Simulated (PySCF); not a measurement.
[C4H3FO]-: g tensor and hyperfine couplings

Species: C₄H₃FO (charge -1 and doublet state).
Z-matrix (Å and degrees, GFN2-xTB geometry), rows numbered from 1:
```
C 
C   1  1.4831
C   2  1.4450  1  145.78
F   3  1.4954  2  119.58  1    42.46
C   2  1.3736  1  145.11  3   134.38
O   5  1.2313  2  150.25  3  -179.41
H   1  1.0941  2  110.84  3  -179.77
H   1  1.0981  2  111.67  3   -59.21
H   1  1.0952  2  110.46  3    60.08
```

As a line formula: `CC1=C(F)[C]1[O-]` [radical] (charge -1).

Computed, not measured: PySCF 2.14.0, UKS B3LYP, pcH-1 on C F H O, non-relativistic, mean-field spin-orbit, GIAO. Whether the extra electron is bound in the gas phase wasn't checked; a finite basis holds it in any case. Couplings are sensitive to structure, and on GFN2-xTB geometries they can be far from those on DFT ones, by a factor of two or more for some ions and for spin on atoms past the first row. The SCF solution wasn't tested for stability.

```json
{
 "g1, g2, g3": "2.00187, 2.00381, 2.00458",
 "g_iso": "2.00342",
 "Form of g": "rhombic: the two nearest values differ by 28 % of g3 − g1",
 "⟨S²⟩": "0.7541 (exact 0.7500)",
 "α and β electrons": "23, 22",
 "HOMO–LUMO gap, α and β orbitals": "4.27, 4.65 eV",
 "Total energy": "-329.21871 Eh",
 "Basis functions": "180"
}
```

Isotropic coupling and dipolar principal values T1 to T3, in G (MHz turned into gauss with g_iso; 10 G = 1 mT):

| atom | isotope | a_iso | T1 | T2 | T3 | Mulliken spin population |
| --- | --- | --- | --- | --- | --- | --- |
| C1 | 13C | -1.9 | -0.5 | -0.1 | 0.6 | -0.02 |
| C2 | 13C | 5.4 | -8.6 | -7.7 | 16.2 | 0.24 |
| C3 | 13C | 162.9 | -18.0 | -15.2 | 33.2 | 0.58 |
| F4 | 19F | 195.7 | -79.2 | -73.6 | 152.8 | 0.08 |
| C5 | 13C | -4.4 | -5.5 | -2.5 | 8.0 | 0.04 |
| O6 | 17O | -1.7 | -9.0 | 3.5 | 5.5 | 0.05 |
| H7 | 1H | 0.0 | -1.0 | -0.7 | 1.6 | 0.00 |
| H8 | 1H | 9.0 | -0.9 | -0.7 | 1.6 | 0.01 |
| H9 | 1H | 13.5 | -0.9 | -0.8 | 1.7 | 0.03 |

The Mulliken spin populations are largest on C3 (+0.58), C2 (+0.24) and F4 (+0.08). The angles at C3 add up to 297.4°, so it is pyramidal.

The SMILES `CC1=C(F)[C]1[O-]` draws the unpaired electron on C5, whose computed spin population is only +0.04.

Under fast tumbling the dipolar parts average out, and these isotropic splittings remain: 1 × 19F (F4, I = 1/2, 2 lines) with 19.57 mT and 3 × 1H (H7/H8/H9, I = 1/2, 4 lines) with 0.75 mT.

Means are taken over nuclei equivalent by connectivity, which assumes that they swap fast. The three 1H nuclei of mean +21.0 MHz run from -0.1 to 37.9 MHz in the frozen geometry.

The 13C coupling of C3 (456.8 MHz) shows only in satellite lines or after enrichment, since that isotope makes up about 1.07 % of natural carbon.

The spin density at the nucleus, in bohr⁻³, is negative for C5 (-0.0111) and C1 (-0.0048), for instance. A restricted open-shell determinant has no negative spin density anywhere; here it arises because α and β orbitals differ (spin polarisation).

Run time: the PySCF run behind this (9 atoms in its input) took 24 s of wall time on one thread of Arm Neoverse V1, with a peak memory of 0.69 GiB. The host was shared with other jobs, which can slow a run.
